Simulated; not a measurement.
`CCP(C)C` → `CPC` + ethylene at 298.15 K and 1 bar (β-hydride elimination).

Calculated with an electronic-structure code (gas phase, PBE0-D4/def2-TZVP geometries, no zero-point term in ΔE). CCSD(T)/CBS adds triple-zeta CCSD(T) − MP2 to the extrapolated MP2 energy (def2 sets, frozen cores). This one scheme is used for every species. Each species was taken in one conformer, which may not be the lowest.

| species | CCSD(T)/CBS energy (Eh) | H − E (kJ/mol) | S (J/(mol·K)) |
| --- | --- | --- | --- |
| `CCP(C)C` | -499.78532 | 394.5 | 356.7 |
| `CPC` | -421.25490 | 236.0 | 292.7 |
| `C=C` | -78.48111 | 144.6 | 218.9 |

H − E and S are ideal-gas, rigid-rotor, harmonic terms from PBE0-D4/def2-TZVP, for one conformer and one mirror image of each species. 1 Eh = 2625.50 kJ/mol, R = 8.31446 J/(mol·K).

Question: By hand: ΔE, ΔH, ΔS and ΔG.

Answer: ΔE = (-421.25490) + (-78.48111) − (-499.78532) = 0.04931 Eh = 129.5 kJ/mol. Δ(H − E) = 236.0 + 144.6 − 394.5 = -13.9, so ΔH = 115.6 kJ/mol. ΔS = 292.7 + 218.9 − 356.7 = 154.9 J/(mol·K). ΔG = 115.6 − 298.15 × (154.9)/1000 = 69.4 kJ/mol.

Question: By hand: the equilibrium constant, and the temperature at which ΔG would vanish if ΔH and ΔS stayed fixed.

Answer: log₁₀ K = −ΔG/(RT ln 10) = -12.2. ΔG = 0 at ΔH/ΔS = 746 K.

The number of gas molecules changes by +1, which sets the sign of ΔS. A doubt of 5 kJ/mol in ΔE shifts log₁₀ K by 0.9 here. Other conformers and mirror images would add mixing entropy, several J/(mol·K) or more a flexible species. These are equilibria of isolated gas molecules and say nothing of rates. Largest T1 diagnostic: 0.011 (customary marks: 0.02 for closed shells, 0.045 for open ones).

Wall-clock times of runs on species here (6 to 16 atoms): PBE0-D4/def2-TZVP relaxation (3 runs), 2.9 to 25 s each; PBE0-D4/def2-TZVP vibrational analysis (3 runs), 12 s to 4.2 min each. They ran on 2 to 4 threads of various AMD EPYC and Arm Neoverse processors. The hosts were shared, so the times are rough. The program was a development build.
